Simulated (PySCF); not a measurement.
# C4H4N2 (pyrazine) at 6 levels

We compute a comparison of 6 runs (B3LYP/6-31G*, B2PLYP/cc-pVDZ, TPSS/cc-pVDZ, wB97M-V/cc-pVDZ, wB97X/cc-pVDZ, SCS-MP2/cc-pVDZ) of C4H4N2 (pyrazine). Input form: a Python script.

The results are computed with PySCF 2.14.0.

1 further run of the same task is left out (set aside as unsound or not needed).

### 1 The structure to begin with

C4H4N2: 10 atoms, total charge 0, spin state singlet. As SMILES, `c1cnccn1`. The C1–H7 distance was set to 2.389 Å, away from the relaxed value. At this shape a bond of the SMILES string is far longer than usual.

Bond lengths: C1–C2 1.388 Å, C2–N3 1.327 Å, N3–C4 1.327 Å, C4–C5 1.388 Å, C1–N6 1.327 Å, C5–N6 1.327 Å, C2–H8 1.086 Å, C4–H9 1.086 Å, C5–H10 1.086 Å. Some angles: C1–C2–N3 122.0°, C2–C1–N6 122.0°, C2–N3–C4 116.1°, N3–C4–C5 122.0°, C4–C5–N6 122.0°, C1–N6–C5 116.1°, C1–C2–H8 120.8°, N3–C2–H8 117.2°, N3–C4–H9 117.2°, C5–C4–H9 120.8°. 

### 2 The energy at B3LYP/6-31G(d) (spherical functions) (run 1)

Contents of job.py:

```python
from pyscf import gto, dft

mol = gto.M(
    atom=[
    ('C', (0.026840, -0.005821, -0.019601)),
    ('C', (-0.948360, -0.275221, 0.931199)),
    ('N', (-1.422360, 0.665779, 1.737299)),
    ('C', (-0.909760, 1.879379, 1.581299)),
    ('C', (0.065440, 2.148779, 0.630599)),
    ('N', (0.539540, 1.207779, -0.175501)),
    ('H', (0.851400, -1.732600, -1.450700)),
    ('H', (-1.355160, -1.276121, 1.042799)),
    ('H', (-1.284560, 2.664279, 2.231799)),
    ('H', (0.472240, 3.149679, 0.518899)),
],
    charge=0,
    verbose=3,
    basis='6-31g*',
    max_memory=1860,
)

calc0 = dft.RKS(mol)
calc0.xc = 'b3lyp'
calc0.grids.level = 5
calc0.conv_tol = 1e-10
calc0.kernel()
if not calc0.converged:
    calc0 = calc0.newton().run(calc0.mo_coeff, calc0.mo_occ)

e_tot = calc0.e_tot
print('E = %.10f Eh' % e_tot)
```

The run is started by

```sh
$ OMP_NUM_THREADS=1 python job.py
```

What it wrote:

```text
converged SCF energy = -264.135363461545
E = -264.1353634615 Eh
```

It took 27 s on 1 thread of Intel Xeon at 2.70GHz, shared host; peak memory 0.47 GiB.

### 3 A single-point energy at B2PLYP/cc-pVDZ (run 2)

Contents of calc.py:

```python
from pyscf import gto, dft, mp

molecule = gto.Mole()
molecule.atom = '''
C      0.050720    -0.011000    -0.037041
C     -1.792141    -0.520092     1.759711
N     -2.687871     1.258140     3.283019
C     -1.719197     3.551512     2.988222
C      0.123664     4.060604     1.191659
N      1.019583     2.282372    -0.331649
H      1.608913    -3.274139    -2.741426
H     -2.560881    -2.411519     1.970605
H     -2.427467     5.034758     4.217489
H      0.892404     5.952031     0.980577
'''
molecule.unit = 'bohr'
molecule.max_memory = 1860
molecule.basis = 'cc-pvdz'
molecule.charge = 0
molecule.verbose = 4
molecule.build()

mf = dft.RKS(molecule, xc='0.53*HF + 0.47*B88, 0.73*LYP')
mf.grids.level = 5
mf.conv_tol = 1e-10
mf.kernel()
if not mf.converged:
    mf = mf.newton().run(mf.mo_coeff, mf.mo_occ)

pt = mp.MP2(mf, frozen=6).run()
energy = mf.e_tot + 0.27 * pt.e_corr
print('PT2 part  %.8f' % (0.27 * pt.e_corr))
print('E(%s) = %.9f' % ('B2PLYP', energy))
```

The run is started by

```sh
$ OMP_NUM_THREADS=1 python calc.py
```

What it wrote:

```text
PySCF version 2.14.0

[... 86 lines left out ...]
converged SCF energy = -263.58945009129
[... 1 line left out ...]
******** <class 'pyscf.mp.mp2.RMP2'> ********
nocc = 15, nmo = 98
frozen orbitals 6
E(RMP2) = -264.697055656477  E_corr = -1.1076055651873
E(SCS-RMP2) = -264.663227951816  E_corr = -1.0737778605259
E_corr(same-spin) = -0.294633251190985
E_corr(oppo-spin) = -0.812972313996313
PT2 part  -0.29905350
E(B2PLYP) = -263.888503594
```

Wall time 36 s (1 thread of Intel Xeon at 2.70GHz, shared host); peak memory 0.54 GiB.

Run 3 isn't shown in full; the table further down has it.

### 4 A single-point energy at wB97M-V/cc-pVDZ (run 4)

Contents of calc.py:

```python
from pyscf import gto, dft

mol = gto.M(
    atom='''
C      0.026840    -0.005821    -0.019601
C     -0.948360    -0.275221     0.931199
N     -1.422360     0.665779     1.737299
C     -0.909760     1.879379     1.581299
C      0.065440     2.148779     0.630599
N      0.539540     1.207779    -0.175501
H      0.851400    -1.732600    -1.450700
H     -1.355160    -1.276121     1.042799
H     -1.284560     2.664279     2.231799
H      0.472240     3.149679     0.518899
''',
    spin=0,
    verbose=3,
    basis='cc-pvdz',
    max_memory=1860,
)

myscf = dft.RKS(mol, xc='wb97m-v')
myscf.grids.level = 5
myscf.conv_tol = 1e-10
myscf.nlcgrids.level = 1
myscf.kernel()
if not myscf.converged:
    myscf = myscf.newton().run(myscf.mo_coeff, myscf.mo_occ)

etot = myscf.e_tot
print(f'total energy: {etot:.8f} hartree')
```

The run is started by

```sh
$ OMP_NUM_THREADS=1 python calc.py
```

What it wrote:

```text
converged SCF energy = -264.051625593128
total energy: -264.05162559 hartree
```

Run time: 3.6 min. Hardware: 1 thread of Intel Xeon at 2.70GHz, shared host; peak memory 0.6 GiB.

Run 5 isn't shown in full; the table further down has it.

### 5 A single-point energy at SCS-MP2/cc-pVDZ (run 6)

Contents of mol.xyz:

```xyz
10

C      0.026840    -0.005821    -0.019601
C     -0.948360    -0.275221     0.931199
N     -1.422360     0.665779     1.737299
C     -0.909760     1.879379     1.581299
C      0.065440     2.148779     0.630599
N      0.539540     1.207779    -0.175501
H      0.851400    -1.732600    -1.450700
H     -1.355160    -1.276121     1.042799
H     -1.284560     2.664279     2.231799
H      0.472240     3.149679     0.518899
```

Contents of input.py:

```python
from pyscf import gto, mp

system = gto.M(
    atom='mol.xyz',
    spin=0,
    max_memory=1860,
    basis='cc-pvdz',
    verbose=3,
)

myscf = system.RHF()
myscf.conv_tol = 1e-10
myscf.kernel()
if not myscf.converged:
    myscf = myscf.newton().run(myscf.mo_coeff, myscf.mo_occ)

pt = mp.MP2(myscf, frozen=6).run()
etot = myscf.e_tot + 1.2 * pt.e_corr_os + pt.e_corr_ss / 3
print('Final energy', etot)
```

The run is started by

```sh
$ OMP_NUM_THREADS=1 python input.py
```

What it wrote:

```text
converged SCF energy = -262.484024403772
E(RMP2) = -263.358870548566  E_corr = -0.874846144793789
E(SCS-RMP2) = -263.331559271068  E_corr = -0.8475348672963
Final energy -263.3315592710681
```

It took 3.9 s on 1 thread of Intel Xeon at 2.70GHz, shared host; peak memory 0.29 GiB.

### 6 The series

| run | level | frozen core orbitals | nlc grid | energy (Eh) | dipole moment (D) of the reference | HOMO energy (eV) | LUMO energy (eV) | wall time |
| --- | --- | --- | --- | --- | --- | --- | --- | --- |
| 1 | B3LYP/6-31G* (spherical functions) | – | – | -264.135363 | 2.34 | -6.59 | -3.23 | 27 s |
| 2 | B2PLYP/cc-pVDZ | 6 | – | -263.888504 | 2.25 | -7.81 | -2.10 | 36 s |
| 3 | TPSS/cc-pVDZ | – | – | -264.221810 | 2.85 | -5.87 | -3.80 | 83 s |
| 4 | wB97M-V/cc-pVDZ | – | 1 | -264.051626 | 2.05 | -8.84 | -1.26 | 3.6 min |
| 5 | wB97X/cc-pVDZ | – | – | -264.069141 | 2.18 | -9.04 | -1.25 | 68 s |
| 6 | SCS-MP2/cc-pVDZ | 6 | – | -263.331559 | 2.29 | -9.32 | -0.02 | 3.9 s |

### 7 Results

```
                                          quantity          value
                               run 6: total energy  -263.33156 Eh
       run 6: dipole moment (Hartree–Fock density)         2.29 D
        run 6: HOMO energy (Hartree–Fock orbitals)       -9.32 eV
        run 6: LUMO energy (Hartree–Fock orbitals)       -0.02 eV
      run 6: HOMO–LUMO gap (Hartree–Fock orbitals)        9.30 eV
run 6: correlation energy (6 core orbitals frozen)     -847.5 mEh
```

In words: Over runs 1, 2, 3, 4, 5 the dipole moment (its size) runs from 2.05 D (wB97M-V/cc-pVDZ) to 2.85 D (TPSS/cc-pVDZ). Over runs 1, 2, 3, 4, 5 the HOMO–LUMO gap runs from 2.07 eV (TPSS/cc-pVDZ) to 7.79 eV (wB97X/cc-pVDZ). Totals of different functionals can't be ranked against each other. In runs 1, 2, 3, 4, 5, 6 a closed-shell determinant meets a far-stretched bond, which it describes badly. All runs together took 7.2 min, the longest 3.6 min.
